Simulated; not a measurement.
Born–Oppenheimer molecular dynamics of BH₅O (7 atoms, charge 0, multiplicity 1). It starts at the highest image of a converged band. Of that band: Neighbouring images differ by up to 1.2 eV, so the band resolves the path poorly. A vibrational analysis at the climbing image gives one clearly imaginary mode, 1371i cm⁻¹: a first-order saddle point.

Theory: RKS B3LYP-D4/def2-SVP.

```yaml
ensemble: NVE (velocity Verlet)
time_step: 0.5 fs
steps_asked: 200
starting_velocities_drawn_for: 100 K
seed: 6626
```

First frame:

```xyz
7
Properties=species:S:1:pos:R:3
B 0.073 -0.258 0.007
H -0.040 0.178 1.290
H 1.133 0.158 -0.383
H -0.956 0.056 -0.542
O 0.146 -1.780 0.422
H -0.717 -2.191 0.277
H -0.005 -0.850 1.278
```

(1) How far do the bonds stretch over the last three quarters of this one trajectory? (Pairs bonded in most of those frames.)

Answers

(1) 
```tsv
bond	mean (Å)	spread (Å)	shortest	longest
B1–H3	1.212	0.019	1.17	1.26
B1–H4	1.220	0.026	1.17	1.27
B1–O5	1.347	0.037	1.27	1.43
H2–H7	0.766	0.030	0.72	0.81
O5–H6	0.966	0.015	0.94	0.99
```

Mean temperature of the second half: 2372 K. The conserved energy stayed within 0.19 meV per atom of its start (net change -0.046 meV per atom), so the integration is sound. The kinetic energy rose, since the run started high on the potential surface and went downhill. It ends in pieces (BH3O + H2), so much of that is their flight and rotation, not heat. A run of 0.1 ps of so small a system gives no equilibrium averages. The orbitals stay closed-shell, which can raise the energy where a bond breaks towards radicals; this wasn't checked here.

The run took 60 s on 1 thread of AMD EPYC 9R45 96-Core Processor (Zen 5), with other jobs on the host, peak memory 0.12 GiB.
